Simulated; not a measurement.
Relaxation of C3H6S (10 atoms, charge 0, multiplicity 1), to a largest force component of 0.015 eV/Å in at most 40 steps.

Method: RKS PBE-D4/cc-pVDZ.

```xyz
10
Properties=species:S:1:pos:R:3
C -0.520 0.980 0.056
C -0.220 -0.405 0.424
C 0.925 -0.879 -0.409
S 2.454 -0.247 -0.426
H -0.866 1.081 -1.025
H -1.396 1.407 0.658
H 0.314 1.696 0.190
H -1.050 -1.034 0.290
H 0.084 -0.420 1.521
H 0.671 -1.718 -1.137
```

Q: Where does it end, and by what steps?

A: It converged. After 14 steps the energy has fallen by 0.310 eV; S4 moved furthest, 0.95 Å.

| step | energy less start (eV) | largest force component (eV/Å) | accepted |
| --- | --- | --- | --- |
| 0 | 0.0000 | 2.965 | yes |
| 1 | -0.2150 | 1.152 | yes |
| 2 | -0.2123 | 0.819 | no |
| 3 | -0.2524 | 0.196 | yes |
| 4 | -0.2541 | 0.100 | yes |
| 5 | -0.2566 | 0.091 | yes |
| 6 | -0.2695 | 0.113 | yes |
| 7 | -0.2738 | 0.195 | yes |
| 8 | -0.2838 | 0.169 | yes |
| 9 | -0.2895 | 0.560 | yes |
| 10 | -0.3055 | 0.147 | yes |
| 11 | -0.2829 | 0.403 | no |
| 12 | -0.3093 | 0.066 | yes |
| 13 | -0.3100 | 0.024 | yes |
| 14 | -0.3101 | 0.009 | yes |

```xyz
10
Properties=species:S:1:pos:R:3
C -0.675 1.005 -0.011
C -0.082 -0.327 0.484
C 0.993 -0.830 -0.430
S 2.559 -1.099 -0.031
H -1.078 0.915 -1.041
H -1.503 1.330 0.650
H 0.096 1.801 -0.016
H -0.892 -1.094 0.502
H 0.318 -0.232 1.513
H 0.660 -1.006 -1.478
```

Whether the end is a true minimum wasn't checked by a vibrational analysis.

The run took 46 s on 1 thread of Arm Neoverse V1 (shared host), peak memory 0.12 GiB.
